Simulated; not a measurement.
Input for the program: R-wB97X-V/def2-TZVPPD on CH4S (SMILES CS) with ghost functions, monomers drawn apart or pushed together. Files ending in .json are basis or fitting sets from the Basis Set Exchange.

Input:
```yaml
crystal:
  periodic: [false, false, false]
  atoms:
    - {symbol: C, position_ang: [0.14720306, -0.69415285, 4.88883933]}
    - {symbol: S, position_ang: [-1.29724721, 0.36909554, 4.56832595]}
    - {symbol: H, position_ang: [0.68378407, -0.37093317, 5.77812429]}
    - {symbol: H, position_ang: [-0.24597569, -1.69482222, 5.06021034]}
    - {symbol: H, position_ang: [0.81127382, -0.71682252, 4.02766532]}
    - {symbol: H, position_ang: [-0.62218309, 1.51644947, 4.39221580]}
basis:
  gaussian:
    orbitals: def2-TZVPPD.json
    ghost_atoms:
      - {symbol: C, position_ang: [0.05611706, 0.10762318, 0.88784107]}
      - {symbol: O, position_ang: [-0.74108450, 0.26186650, 0.10879923]}
hamiltonian:
  xc: {name: wB97X-V}
scf: {lower_state_search: off}
```

The log:

```
WARN dft: RAYON_NUM_THREADS=1 ignored (pool sized by the plan → 1); use --threads N
Functional definition: wB97X-V
these checks for a lower state are left out or cut short: stability, starts, cluster_reference, orbital_swaps, neighbouring_geometries, increment
integrals: 0.18 GiB planned
1087 factors; their error is unknown
integrals: 0.22 GiB planned
306 factors; integrals over basis functions are off by at most 4.0e-5 eV
mean field: 1.40 GiB planned
mean field evaluation 1: about -11935.0711 eV, gradient 2.4e1 eV
mean field evaluation 2: about -11935.8043 eV, gradient 1.7e1 eV
mean field evaluation 4: about -11936.4377 eV, gradient 5.8e-1 eV
mean field evaluation 8: about -11936.4479 eV, gradient 3.7e-1 eV
mean field evaluation 16: about -11936.4480 eV, gradient 1.8e-5 eV
mean field -11936.44804226 eV, -438.6563747379 hartree, gradient 7.0e-6 eV, S^2 0.000000; 0 other end points of the search recorded, 0 dependent functions left out
reference -11936.44803977 eV, -438.6563746466 hartree; 13, 13 occupied and 220, 220 virtual orbitals, 1087 factors
Total energy: -11936.44803977 eV, -438.6563746466 hartree
Checks for a lower state left out: stability, starts, cluster_reference, orbital_swaps, neighbouring_geometries, increment
```

Self-consistency was reached.

Cost: roughly 4 core-seconds.
